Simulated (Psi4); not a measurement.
**H2O3 (trioxidane): OMP2/cc-pVTZ (density fitting for correlation)**

What is the energy change on altering one bond length of H2O3 (trioxidane) at OMP2/cc-pVTZ (density fitting for correlation)? 

The calculation is run with Psi4 1.11.

1 further run of the same task is left out (it didn't finish).

**1. The system as given**

H2O3 has 5 atoms, charge 0, and is taken as a singlet. As SMILES, `OOO`. The coordinates come from a PBE0-D4/def2-TZVP relaxation. This is a higher conformer, about 11 kJ/mol above the lowest found by a separate search.

Bond lengths: O1–O2 1.403 Å, O2–O3 1.403 Å, O1–H4 0.968 Å, O3–H5 0.968 Å. Angles: O1–O2–O3 108.0°, O2–O1–H4 102.8°, O2–O3–H5 102.8°.

**2. The energy at OMP2/cc-pVTZ (density fitting for correlation)**

File h2o3.inp:

```
memory 1600 MB

molecule {
  O     -0.968320    -0.699970    -0.146130
  O     -0.133650    -0.043580     0.770240
  O      1.173090    -0.066850     0.261080
  H     -1.310410     0.028200    -0.685190
  H      1.239280     0.782200    -0.199990
  symmetry c1
  no_reorient
  no_com
}

set {
  basis           cc-pVTZ
  reference       rhf
  puream          true
  e_convergence   1e-09
  d_convergence   1e-08
  scf_type        pk
  num_frozen_docc 3
}

energy('omp2')
```

On the command line:

```bash
$ psi4 -i h2o3.inp -o h2o3.out -n 1
```

h2o3.out, shortened:

```text
[...]
  Running in c1 symmetry.
[...]
  Nuclear repulsion =   79.855181660351946
[...]
  Multiplicity = 1
[...]
  Nalpha       = 13
  Nbeta        = 13
[...]
    Number of basis functions: 118
[...]
   @RHF iter   1:  -225.54791906919749   -9.16475e-01   3.84547e-03 DIIS/ADIIS
[...]
   @RHF iter  12:  -225.63091478527508   -1.41256e-11   8.80311e-09 DIIS
[...]
    Orbital Energies [Eh]
    ---------------------
    Doubly Occupied:
       1A    -20.697472     2A    -20.641494     3A    -20.641470
       4A     -1.563650     5A     -1.374553     6A     -1.137482
       7A     -0.764662     8A     -0.739590     9A     -0.683609
      10A     -0.632282    11A     -0.518233    12A     -0.514769
      13A     -0.493759
[...]
  @RHF Final Energy:  -225.63091478527508
   => Energetics <=
    Nuclear Repulsion Energy =             79.8551816603519455
    One-Electron Energy =                -470.1661421533591465
    Two-Electron Energy =                 164.6800457077321198
    Total Energy =                       -225.6309147852750812
[...]
 Multipole Moments:
 ------------------------------------------------------------------------------------
     Multipole            Electronic (a.u.)      Nuclear  (a.u.)        Total (a.u.)
 ------------------------------------------------------------------------------------
 L = 1.  Multiply by 2.5417464519 to convert [e a0] to [Debye]
 Dipole X            :         -1.1047258            0.9407624           -0.1639634
 Dipole Y            :         11.7862646          -10.7200384            1.0662262
 Dipole Z            :        -12.5041476           11.7093856           -0.7947620
 Magnitude           :                                                    1.3399138
[...]
	Warning: cc_lambda option is changed to TRUE
	For this residual convergence, default PCG convergence is:     1.00e-07
[...]
	DF-MP2 Total Energy (a.u.)         :  -226.36376680435700
[...]
	DF-MP2 Total Energy (a.u.)         :  -226.37798956197574
[...]
	DF-OMP2 Total Energy (a.u.)        :  -226.37798956199248
[...]
```

It took 22 s on 1 thread of Intel Xeon Platinum 8375C at 2.90GHz (Ice Lake), shared host; peak memory 0.58 GiB.

**3. The distorted shape at the same level**

File job.in:

```
memory 1600 MB

molecule {
  0 1
  O     -1.021274    -1.379236     0.222740
  O     -0.186604    -0.722846     1.139110
  O      1.120136    -0.746116     0.629950
  H     -1.363364    -0.651066    -0.316320
  H      1.239280     0.782200    -0.199990
  symmetry c1
  no_reorient
  no_com
}

set globals {
  basis cc-pVTZ
  reference rhf
  puream true
  e_convergence 1e-09
  d_convergence 1e-08
  scf_type pk
  num_frozen_docc 3
}

energy("omp2")
```

On the command line:

```bash
$ psi4 job.in job.out -n 1
```

job.out, shortened:

```text
[...]
  Running in c1 symmetry.
[...]
  Nuclear repulsion =   77.099090689303893
[...]
  Multiplicity = 1
[...]
  Nalpha       = 13
  Nbeta        = 13
[...]
    Number of basis functions: 118
[...]
   @RHF iter   1:  -225.33325285354559   -1.08377e+00   4.00279e-03 ADIIS/DIIS
[...]
   @RHF iter  16:  -225.46015674006381   -3.80851e-12   4.32395e-09 DIIS
[...]
    Orbital Energies [Eh]
    ---------------------
    Doubly Occupied:
       1A    -20.705327     2A    -20.686947     3A    -20.642972
       4A     -1.555657     5A     -1.344266     6A     -1.102855
       7A     -0.754721     8A     -0.684832     9A     -0.681497
      10A     -0.581294    11A     -0.518010    12A     -0.510516
      13A     -0.430940
[...]
  @RHF Final Energy:  -225.46015674006381
   => Energetics <=
    Nuclear Repulsion Energy =             77.0990906893038925
    One-Electron Energy =                -464.7188266809017705
    Two-Electron Energy =                 162.1595792515340406
    Total Energy =                       -225.4601567400638089
[...]
 Multipole Moments:
 ------------------------------------------------------------------------------------
     Multipole            Electronic (a.u.)      Nuclear  (a.u.)        Total (a.u.)
 ------------------------------------------------------------------------------------
 L = 1.  Multiply by 2.5417464519 to convert [e a0] to [Debye]
 Dipole X            :          1.3248564           -1.5609516           -0.2360952
 Dipole Y            :         43.9234484          -42.8107060            1.1127424
 Dipole Z            :        -29.9335398           29.1359675           -0.7975723
 Magnitude           :                                                    1.3892653
[...]
	Warning: cc_lambda option is changed to TRUE
	For this residual convergence, default PCG convergence is:     1.00e-07
[...]
	DF-MP2 Total Energy (a.u.)         :  -226.23708698179379
[...]
	DF-MP2 Total Energy (a.u.)         :  -226.26351952744639
[...]
	DF-OMP2 Total Energy (a.u.)        :  -226.26351952747612
[...]
```

It took 23 s on 1 thread of Intel Xeon Platinum 8375C at 2.90GHz (Ice Lake), shared host; peak memory 0.58 GiB.

**4. What came out**

At OMP2/cc-pVTZ (density fitting for correlation), 3 core orbitals frozen:

```
                                                         quantity          value
                                        first shape: total energy  -226.37799 Eh
                 first shape: HOMO energy (Hartree–Fock orbitals)      -13.44 eV
                 first shape: LUMO energy (Hartree–Fock orbitals)        3.43 eV
               first shape: HOMO–LUMO gap (Hartree–Fock orbitals)       16.87 eV
         first shape: correlation energy (3 core orbitals frozen)     -747.1 mEh
                                    distorted shape: total energy  -226.26352 Eh
             distorted shape: HOMO energy (Hartree–Fock orbitals)      -11.73 eV
             distorted shape: LUMO energy (Hartree–Fock orbitals)       -0.35 eV
           distorted shape: HOMO–LUMO gap (Hartree–Fock orbitals)       11.38 eV
     distorted shape: correlation energy (3 core orbitals frozen)     -803.4 mEh
energy change with the O3–H5 bond stretched from 0.968 to 1.743 Å       3.115 eV
```

**Reading.** With the O3–H5 bond stretched from 0.968 to 1.743 Å the energy rises by 3.11 eV (301 kJ/mol). The first shape isn't relaxed at this level, so the change isn't measured from a minimum. A restricted reference can't describe the breaking bond well at this length.
